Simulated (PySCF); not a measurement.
## Predicted spectroscopic data

[PySCF: couplings computed with B3LYP/pcJ-1 (spin–dipole term left out of most H,H and C,H couplings); shielding tensors at PBE0/pcSseg-1 (GIAO); PBE0-D3(BJ)/def2-SVP structure; single conformer; rapidly exchanging positions averaged; non-relativistic Hamiltonian; gas phase]

Scale: TMS for ¹H and ¹³C (reference shieldings calculated alike). Multiplet labels drop J under 1 Hz and among equivalent protons, and merge close values. Unscaled 3J(H,H) run several per cent high. Shifts are as computed. Against solution values, carbons near 30 ppm lie about +2 ppm off and those near 130 ppm about +5 ppm. Of 1211 compounds with measured shifts, 218 miss one by over three times the rms of a fit or turn the order of signals round; such compounds aren't used in these exercises.

Compound 1 (C₅H₆). ¹H NMR (600 MHz, computed): δ 5.74 (quint of d, J = 1.9, 1.0 Hz, 1H), 5.66 (quint, J = 2.2 Hz, 1H), 3.03 (d, J = 1.0 Hz, 1H), 1.90 (t, J = 2.0 Hz, 3H). ¹³C{¹H} NMR (computed): δ 134.9 (C), 133.3 (CH2), 87.0 (C), 86.8 (CH), 26.5 (CH3). Structure: SMILES C=C(C#C)C.

Compound 2 (C₅H₆). ¹H NMR (600 MHz, computed): δ 5.85 (tq, J = 10.9, 9.6 Hz, 1H), 5.38 (dq, J = 10.9, 2.8 Hz, 2H), 2.01 (dt, J = 9.6, 2.8 Hz, 3H). ¹³C{¹H} NMR (computed): δ 186.0 (C), 178.7 (C), 117.3 (CH), 97.3 (CH2), 22.8 (CH3). Structure: `C=C=C=CC`.

Wall time of the runs with 11 atoms in the input: PBE0/pcSseg-1 NMR shielding (2 runs), 6.3 to 14 s each; B3LYP/pcJ-1 indirect spin-spin coupling (2 runs), 13 to 18 s each. They ran on one thread of Intel Xeon Platinum 8259CL (where recorded). Each time covers all that its run computed. Some hosts were shared, so the times are rough.
